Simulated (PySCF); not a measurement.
**Nuclear repulsion and electron count by hand**

System: H$_{2}$O, triplet, at the geometry of the source list (a higher spin typed on purpose: for a closed-shell molecule this is an excited state). Level: PySCF with CCSD(T)/cc-pVTZ. Sums are taken with unrounded values, so a last digit can differ.

Coordinates (Å):

```
atom         x         y        z
----  --------  --------  -------
O1     0.00700   0.37900  0.00000
H2    -0.77590  -0.17530  0.00000
H3     0.76890  -0.20370  0.00000
```

Work out the nuclear repulsion energy and the numbers of alpha and beta electrons.

In atomic units each pair adds Z_i Z_j / r_ij, with r in bohr (1 bohr = 0.529177 Å).
| pair | r (Å) | r (bohr) | Z_i Z_j | term (Eh) |
|---|---|---|---|---|
| O1-H2 | 0.9593 | 1.8127 | 8 | 4.4132 |
| O1-H3 | 0.9592 | 1.8126 | 8 | 4.4136 |
| H2-H3 | 1.5451 | 2.9197 | 1 | 0.3425 |
The sum is 9.1693 Eh; PySCF gives 9.1693 Eh. The atomic numbers add up to 10, so at charge +0 there are 10 electrons; multiplicity 3 means 2 unpaired, so 6 alpha and 4 beta.
